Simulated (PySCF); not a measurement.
A molecule has these computed properties:

```
Quantity                                                                                               Value
------------------------------------------------------------------------------------------------  ----------
dipole moment (B3LYP/def2-TZVPD, PySCF; gas phase, geometry PBE-D3(BJ)/def2-TZVPD)                    3.79 D
mean static polarisability (ωB97X/def2-TZVPD, PySCF; gas phase, geometry PBE0-D3(BJ)/def2-TZVPD)  44.2 bohr³
mean static polarisability (PBE/def2-TZVPD, PySCF; gas phase, geometry PBE0-D3(BJ)/def2-TZVPD)    39.5 bohr³
mean static polarisability (B3LYP/def2-TZVPD, PySCF; gas phase, geometry PBE0-D3(BJ)/def2-TZVPD)  41.4 bohr³
dipole moment (ωB97X/def2-TZVPD, PySCF; gas phase, geometry PBE0-D3(BJ)/def2-TZVPD)                   3.69 D
dipole moment (PBE/def2-TZVPD, PySCF; gas phase, geometry PBE0-D3(BJ)/def2-TZVPD)                     3.70 D
mean static polarisability (M06-2X/def2-TZVPD, PySCF; gas phase, geometry PBE-D3(BJ)/def2-TZVPD)  38.7 bohr³
dipole moment (M06-2X/def2-TZVPD, PySCF; gas phase, geometry PBE-D3(BJ)/def2-TZVPD)                   4.27 D
dipole moment (B3LYP/def2-TZVPD, PySCF; gas phase, geometry PBE0-D3(BJ)/def2-TZVPD)                   3.78 D
```

Identify it.
(A) CH4O⁺ (methanol cation, charge +1, multiplicity 2)
(B) GaO (SMILES [O]=[Ga], multiplicity 2)
(C) HBr2Ga (SMILES [Br][GaH][Br])
(D) ClGa (SMILES [Cl][Ga])

B, GaO (SMILES [O]=[Ga], multiplicity 2). The others differ: ClGa (SMILES [Cl][Ga]) has dipole moment 2.49 D (M06-2X/def2-TZVPD, PySCF; gas phase, geometry PBE-D3(BJ)/def2-TZVP) and dipole moment 2.44 D (PBE/def2-TZVPD, PySCF; gas phase, geometry PBE-D3(BJ)/def2-TZVP); HBr2Ga (SMILES [Br][GaH][Br]) has dipole moment 1.50 D (M06-2X/def2-TZVPD, PySCF; gas phase, geometry PBE0-D3(BJ)/def2-SVP) and mean static polarisability 71.5 bohr³ (M06-2X/def2-TZVPD, PySCF; gas phase, geometry PBE0-D3(BJ)/def2-SVP); CH4O⁺ (methanol cation, charge +1, multiplicity 2) has mean static polarisability 18.4 bohr³ (B3LYP/def2-TZVPD, PySCF; gas phase, geometry ωB97X-D3(BJ)/def2-TZVP) and mean static polarisability 18.2 bohr³ (PBE/def2-TZVPD, PySCF; gas phase, geometry ωB97X-D3(BJ)/def2-TZVP).
